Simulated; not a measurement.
Zinc-blende AlP was calculated with r²SCAN (plane waves, PAW).

The same calculation (at the measured cell, 20.380 Å³/atom) with different numerical settings:

| run | k mesh | electronic dielectric constant ε∞ | static dielectric constant | TO(Γ) frequency (cm⁻¹) | rough time |
|---|---|---|---|---|---|
| 1 | 4×4×4 | 6.522 | 8.650 | 445.0 | 20 core-s |
| 2 | 6×6×6 | 7.088 | 9.220 | 444.2 | 30 core-s |
| 3 | 8×8×8 | 7.254 | 9.387 | 444.1 | 40 core-s |
| 4 | 12×12×12 | 7.312 | 9.444 | 444.1 | 100 core-s |
| 5 | 16×16×16 | 7.316 | 9.448 | 444.1 | 4 core-min |
| 6 | 20×20×20 | 7.316 | 9.449 | 444.1 | 8 core-min |

In the column static dielectric constant the first row differs from the last by -0.799 and the next to last by -0.001.

The last row is no converged limit: other settings stay fixed.
